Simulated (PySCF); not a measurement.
# CCSDT/STO-3G run of CH3S− (SMILES C[S-])

What is the energy change on altering one bond length of CH3S− at CCSDT/STO-3G? 

The results are computed with PySCF 2.14.0.

10 further runs of the same task are left out: 1 that didn't finish, 9 set aside as unsound or not needed.

**1. The system as given**

CH3S− has 5 atoms, charge -1, and is taken as a singlet. As SMILES, `C[S-]`. The shape is that of a GFN2-xTB optimisation.

Bond lengths: C1–S2 1.805 Å, C1–H3 1.097 Å, C1–H4 1.096 Å, C1–H5 1.097 Å. Angles: S2–C1–H3 110.5°, S2–C1–H4 110.5°, S2–C1–H5 110.5°, H3–C1–H4 108.4°, H3–C1–H5 108.4°, H4–C1–H5 108.4°.

**2. The energy at CCSDT/STO-3G**

Input file start.xyz:

```xyz
5

C     -0.112660     0.025830     0.060890
S      1.442490    -0.332230    -0.782910
H     -0.264190    -0.667200     0.897190
H     -0.956990    -0.075470    -0.630950
H     -0.108640     1.049080     0.455770
```

Input file calc.py:

```python
from pyscf import gto, cc

mol = gto.M(
    atom='start.xyz',
    max_memory=1860,
    charge=-1,
    spin=0,
    basis='sto-3g',
    verbose=3,
)

calc0 = mol.RHF()
calc0.conv_tol = 1e-10
calc0.kernel()
if not calc0.converged:
    calc0 = calc0.newton().run(calc0.mo_coeff, calc0.mo_occ)

mycc = cc.CCSDT(calc0, frozen=6)
mycc.kernel()
e_tot = mycc.e_tot
print('Final energy', e_tot)
```

On the command line:

```bash
OMP_NUM_THREADS=1 python calc.py
```

What it wrote:

```text
converged SCF energy = -432.102272139137
_make_eris_incore_RCCSDT

WARN: A large `blksize` is being used, which may cause large memory consumption
      for storing contraction intermediates. If memory is sufficient, consider using
      `pyscf.cc.rccsdt_highm.RCCSDT` instead.

RCCSDT converged
E(RCCSDT) = -432.1901091138811   E_corr = -0.08783697474400913
E_corr(same-spin) = -0.0049493882352608
E_corr(oppo-spin) = -0.0828875865087483
Final energy -432.1901091138811
```

Wall time 1.2 s (1 thread of Intel Xeon Platinum 8259CL at 2.50GHz (Skylake/Cascade Lake), shared host); peak memory 0.12 GiB.

**3. The distorted shape, same level**

Input file calc.py:

```python
from pyscf import gto, cc

mol = gto.M(
    atom='''
C    0.160090   1.273265  -1.444427
S    1.715240   0.915205  -2.288227
H   -0.264190  -0.667200   0.897190
H   -0.684240   1.171965  -2.136267
H    0.164110   2.296515  -1.049547
''',
    verbose=3,
    max_memory=1860,
    basis='sto-3g',
    spin=0,
    charge=-1,
)

mf = mol.RHF()
mf.conv_tol = 1e-10
mf.kernel()
if not mf.converged:
    mf = mf.newton().run(mf.mo_coeff, mf.mo_occ)

mycc = cc.CCSDT(mf, frozen=6)
mycc.kernel()
e_tot = mycc.e_tot
print(f'total energy: {e_tot:.8f} hartree')
```

On the command line:

```bash
OMP_NUM_THREADS=1 python calc.py
```

What it wrote:

```text
converged SCF energy = -431.810938364283
_make_eris_incore_RCCSDT

WARN: A large `blksize` is being used, which may cause large memory consumption
      for storing contraction intermediates. If memory is sufficient, consider using
      `pyscf.cc.rccsdt_highm.RCCSDT` instead.

RCCSDT converged
E(RCCSDT) = -432.0308377058966   E_corr = -0.2198993416138904
E_corr(same-spin) = -0.0148873793665643
E_corr(oppo-spin) = -0.205011962247326
total energy: -432.03083771 hartree
```

Run time: 1.9 s. Hardware: 1 thread of Intel Xeon Platinum 8259CL at 2.50GHz (Skylake/Cascade Lake), shared host; peak memory 0.12 GiB.

**4. What came out**

At CCSDT/STO-3G, 6 core orbitals frozen:

| quantity | value |
| --- | --- |
| first shape: total energy | -432.19011 Eh |
| first shape: HOMO energy (Hartree–Fock orbitals) | 4.62 eV |
| first shape: LUMO energy (Hartree–Fock orbitals) | 23.84 eV |
| first shape: HOMO–LUMO gap (to an unbound level, set by the basis) | 19.22 eV |
| first shape: correlation energy (6 core orbitals frozen) | -87.8 mEh |
| first shape: T1 diagnostic | 0.005 |
| distorted shape: total energy | -432.03084 Eh |
| distorted shape: HOMO energy (Hartree–Fock orbitals) | 4.40 eV |
| distorted shape: LUMO energy (Hartree–Fock orbitals) | 9.68 eV |
| distorted shape: HOMO–LUMO gap (to an unbound level, set by the basis) | 5.28 eV |
| distorted shape: correlation energy (6 core orbitals frozen) | -219.9 mEh |
| distorted shape: T1 diagnostic | 0.131 |
| energy change with the C1–H3 bond stretched from 1.097 to 3.071 Å | 4.334 eV |

What this shows: With the C1–H3 bond stretched from 1.097 to 3.071 Å the energy rises by 4.33 eV (100 kcal/mol). The first shape isn't relaxed at this level, so the change isn't measured from a minimum. The minimal basis adds a large error of its own. The HOMO (first shape) lies at positive energy, 4.62 eV: the electron is unbound at this level or held by a compact basis; values depend on the basis. The T1 diagnostic (distorted shape) of 0.131 is above the customary mark for such species, so a single reference may not serve. The HOMO (distorted shape) lies at positive energy, 4.40 eV: the electron is unbound at this level or held by a compact basis; values depend on the basis.
